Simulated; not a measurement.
**Which isomer of CH4BF gives these data?**

These gas-phase data were calculated for one isomer of CH4BF at PBE0-D4/def2-TZVP (harmonic, unscaled wavenumbers; equilibrium rotational constants with average atomic masses):

```
rotational constants            : 42.73, 9.508, 8.164 GHz
all wavenumbers above 1500 cm⁻¹ : 3024, 2994, 2688, 2596
dipole moment                   : 1.70 D (PBE0/def2-TZVPD)
```

Candidates:

(1) `BCF`, a singlet
(2) `CBF`, a singlet

Task: Which candidate do the data belong to?

Result: Candidate (1). 2 modes lie between 2350 and 2900 cm⁻¹, one for each B–H bond, while (2) has 1.

The same quantities for all candidates:

```
     rotational constants (GHz)  wavenumbers above 1500 cm⁻¹  dipole (D)  E above the lowest, PBE0-D4/def2-TZVP (kcal/mol)
(1)         42.73, 9.508, 8.164       3024, 2994, 2688, 2596        1.70                                              59.8
(2)         49.59, 8.729, 7.771       3144, 3096, 3037, 2593        1.34                                               0.0
```

Each candidate is one conformer. Programs: an electronic-structure code.

Timing: 6 timed runs behind this (inputs of 7 atoms) took 1.9 to 39 s of wall time each (median 7.7 s), on 2 threads of Arm Neoverse V1. Launch command: `dft run input.yaml --threads 2 --pin off --max-ram 4350MiB --events-out events.jsonl --progress --plain --runs-dir runs`. The hosts were shared with other jobs. The program was a development build.
